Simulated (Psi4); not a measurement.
**UPBE0/cc-pVDZ run of Si2NH6 (SMILES [SiH2]N[SiH3])**

Aim: the vertical ionisation energy of Si2NH6 at UPBE0/cc-pVDZ, from 2 runs. 

The results are computed with Psi4 1.11.

2 further runs of the same task are left out: 2 set aside as unsound or not needed. Runs told in other sessions of the task aren't counted.

## 1. The system as given

Si2NH6 has 9 atoms, charge 0, and is taken as a doublet. SMILES: `[SiH2]N[SiH3]`. Geometry: relaxed at PBE0-D4/def2-TZVP. This is one conformer, not always the lowest.

Bond lengths: Si1–N2 1.730 Å, N2–Si3 1.731 Å, Si1–H4 1.491 Å, Si1–H5 1.494 Å, N2–H6 1.011 Å, Si3–H7 1.488 Å, Si3–H8 1.483 Å, Si3–H9 1.488 Å. Some angles: Si1–N2–Si3 128.1°, Si1–N2–H6 115.1°, Si3–N2–H6 116.2°, N2–Si1–H4 107.7°, N2–Si1–H5 108.7°, N2–Si3–H7 111.1°, N2–Si3–H8 107.0°, N2–Si3–H9 112.0°, H4–Si1–H5 110.7°, H7–Si3–H8 109.8°.

## 2. Energy and forces at UPBE0/cc-pVDZ

job.json

```json
{
  "schema_name": "qcschema_input",
  "schema_version": 1,
  "molecule": {
    "schema_name": "qcschema_molecule",
    "schema_version": 2,
    "symbols": ["Si", "N", "Si", "H", "H", "H", "H", "H", "H"],
    "geometry": [-2.2693721, 1.74856358, -1.79221626, 0.37208707, 1.18259061, 0.0476211, 1.15594547, -1.55052029, 1.66333693, -3.05474228, -0.70297812, -2.93757926, -1.59285015, 3.61580197, -3.80005026, 1.44393973, 2.71988281, 0.41989714, 3.74657101, -2.4122354, 0.99286211, -0.71469442, -3.5024184, 0.92313121, 1.08016745, -1.18618109, 4.45106091],
    "molecular_charge": 0,
    "molecular_multiplicity": 2,
    "fix_symmetry": "c1",
    "fix_com": true,
    "fix_orientation": true
  },
  "driver": "gradient",
  "model": {
    "method": "pbe0",
    "basis": "cc-pVDZ"
  },
  "keywords": {
    "reference": "uks",
    "puream": true,
    "e_convergence": 1e-09,
    "d_convergence": 1e-08,
    "scf_type": "pk",
    "dft_radial_points": 99,
    "dft_spherical_points": 590,
    "maxiter": 100,
    "scf_properties": ["DIPOLE", "LOWDIN_CHARGES", "WIBERG_LOWDIN_INDICES"]
  }
}
```

Started as:

```console
$ psi4 --qcschema job.json -n 1 --memory 2200MB
```

stdout:

```text
[...]
  Running in c1 symmetry.
[...]
  Nuclear repulsion =  147.533691585617134
[...]
  Multiplicity = 2
[...]
  Nalpha       = 21
  Nbeta        = 20
[...]
    Number of basis functions: 80
[...]
   @UKS iter   1:  -636.78659378720647   -2.61162e-01   8.53115e-03 DIIS/ADIIS
[...]
   @UKS iter  12:  -637.00187548972372   -4.32010e-12   7.19710e-09 DIIS
[...]
   @S^2 Observed:                7.522296027E-01
[...]
    Orbital Energies [Eh]
    ---------------------
    Alpha Occupied:
       1A    -66.278857     2A    -66.275116     3A    -14.389262
       4A     -5.348801     5A     -5.344680     6A     -3.683572
       7A     -3.682124     8A     -3.681725     9A     -3.680821
      10A     -3.678050    11A     -3.676600    12A     -0.882612
      13A     -0.572056    14A     -0.551512    15A     -0.458360
      16A     -0.399631    17A     -0.379038    18A     -0.359668
      19A     -0.348069    20A     -0.310336    21A     -0.197496
    Alpha Virtual:
      22A      0.011832    23A      0.056020    24A      0.066676
      25A      0.077453    26A      0.087004    27A      0.099303
[...]
  @UKS Final Energy:  -637.00187548972372
   => Energetics <=
    Nuclear Repulsion Energy =            147.5336915856171345
    One-Electron Energy =               -1173.8304669070789714
    Two-Electron Energy =                 427.6232471566480626
    DFT Exchange-Correlation Energy =     -38.3283473249100908
    Empirical Dispersion Energy =           0.0000000000000000
    VV10 Nonlocal Energy =                  0.0000000000000000
    Total Energy =                       -637.0018754897238296
  UHF NO Occupations:
  HONO-2 :   19  A 1.9998854
  HONO-1 :   20  A 1.9991305
[...]
 Multipole Moments:
 ------------------------------------------------------------------------------------
     Multipole            Electronic (a.u.)      Nuclear  (a.u.)        Total (a.u.)
 ------------------------------------------------------------------------------------
 L = 1.  Multiply by 2.5417464519 to convert [e a0] to [Debye]
 Dipole X            :         12.3882514          -12.0749720            0.3132795
 Dipole Y            :         -9.3651907            9.5826121            0.2174214
 Dipole Z            :          1.5903822           -1.4216411            0.1687411
 Magnitude           :                                                    0.4170008
[...]
  -Total Gradient:
     Atom            X                  Y                   Z
    ------   -----------------  -----------------  -----------------
       1        0.012447441073    -0.004295317366     0.003364777619
       2       -0.004603007801    -0.004333083423     0.000978682066
       3       -0.003041807038     0.008181732018    -0.005598996428
       4        0.001254342640     0.003957835351     0.001924769553
       5       -0.001213496806    -0.002975826610     0.003393637371
       6       -0.003523776819    -0.005049435896    -0.001496536290
       7       -0.004506976690     0.001665025766     0.001186483957
       8        0.002947912646     0.003245265512     0.001128249773
       9        0.000240011157    -0.000394683640    -0.004884944347
[...]
```

Run time: 34 s. Hardware: 1 thread of Intel Xeon 6975P-C (Granite Rapids), shared host; peak memory 1.4 GiB.

## 3. The singlet cation: the energy at PBE0/cc-pVDZ

h6nsi2.xyz

```xyz
9
H6NSi2
Si    -1.200900     0.925300    -0.948400
N      0.196900     0.625800     0.025200
Si     0.611700    -0.820500     0.880200
H     -1.616500    -0.372000    -1.554500
H     -0.842900     1.913400    -2.010900
H      0.764100     1.439300     0.222200
H      1.982600    -1.276500     0.525400
H     -0.378200    -1.853400     0.488500
H      0.571600    -0.627700     2.355400
```

calc.py

```python
import psi4

psi4.set_memory(2200000000)
psi4.set_num_threads(1)
psi4.core.set_output_file('h6nsi2.out', False)

with open('h6nsi2.xyz') as f:
    atoms = ''.join(f.readlines()[2:])
m = psi4.geometry('1 1\n' + atoms + 'symmetry c1')

psi4.set_options({
    'basis': 'cc-pVDZ',
    'puream': True,
    'e_convergence': 1e-09,
    'd_convergence': 1e-08,
    'scf_type': 'pk',
    'dft_radial_points': 99,
    'dft_spherical_points': 590,
})

energy_value, wavefunction = psi4.energy('pbe0', molecule=m, return_wfn=True)
psi4.oeprop(wavefunction, 'DIPOLE', 'MAYER_INDICES', 'WIBERG_LOWDIN_INDICES')
print('E =', round(energy_value, 9))
```

Started as:

```console
$ python calc.py
```

h6nsi2.out:

```text
[...]
  Running in c1 symmetry.
[...]
  Nuclear repulsion =  147.533691464414403
[...]
  Multiplicity = 1
[...]
  Nalpha       = 20
  Nbeta        = 20
[...]
    Number of basis functions: 80
[...]
   @RKS iter   1:  -636.51882779259017    6.60432e-03   8.00450e-03 DIIS/ADIIS
[...]
   @RKS iter  12:  -636.72430885080644    0.00000e+00   1.55898e-09 DIIS
[...]
    Orbital Energies [Eh]
    ---------------------
    Doubly Occupied:
       1A    -66.559958     2A    -66.452905     3A    -14.643072
       4A     -5.625832     5A     -5.525107     6A     -3.963167
       7A     -3.958202     8A     -3.956434     9A     -3.861060
      10A     -3.857449    11A     -3.857135    12A     -1.116650
      13A     -0.794109    14A     -0.766406    15A     -0.672313
      16A     -0.615159    17A     -0.587003    18A     -0.575652
      19A     -0.523004    20A     -0.499010
[...]
  @RKS Final Energy:  -636.72430885080644
   => Energetics <=
    Nuclear Repulsion Energy =            147.5336914644144031
    One-Electron Energy =               -1164.6837936541130603
    Two-Electron Energy =                 418.5136096583615881
    DFT Exchange-Correlation Energy =     -38.0878163194693826
    Empirical Dispersion Energy =           0.0000000000000000
    VV10 Nonlocal Energy =                  0.0000000000000000
    Total Energy =                       -636.7243088508064375
[...]
 Multipole Moments:
 ------------------------------------------------------------------------------------
     Multipole            Electronic (a.u.)      Nuclear  (a.u.)        Total (a.u.)
 ------------------------------------------------------------------------------------
 L = 1.  Multiply by 2.5417464519 to convert [e a0] to [Debye]
 Dipole X            :         -2.3041058            1.4243407           -0.8797651
 Dipole Y            :          2.6783549           -1.5412695            1.1370854
 Dipole Z            :         -0.8413519            0.1368717           -0.7044802
 Magnitude           :                                                    1.6010129
[...]
```

Standard output:

```text
E = -636.724308851
```

Wall time 17 s (1 thread of Intel Xeon 6975P-C (Granite Rapids), shared host); peak memory 1.4 GiB.

## 4. Results

Level: UPBE0/cc-pVDZ.

| quantity | value |
| --- | --- |
| doublet Si2NH6: total energy | -637.00188 Eh |
| doublet Si2NH6: dipole moment | 1.06 D |
| doublet Si2NH6: HOMO energy (highest over α and β) | -5.37 eV |
| doublet Si2NH6: LUMO energy (lowest over α and β) | -1.80 eV |
| doublet Si2NH6: ⟨S²⟩ | 0.752 |
| doublet Si2NH6: largest force on an atom | 0.699 eV/Å |
| singlet cation: total energy | -636.72431 Eh |
| singlet cation: HOMO energy | -13.58 eV |
| singlet cation: LUMO energy | -9.57 eV |
| singlet cation: HOMO–LUMO gap | 4.01 eV |
| vertical ionisation energy (to the singlet cation) | 7.553 eV |

**Reading.** The vertical ionisation energy comes to 7.55 eV (729 kJ/mol). The largest force (doublet Si2NH6) is 0.70 eV/Å: the shape isn't a stationary point for this species at this level.
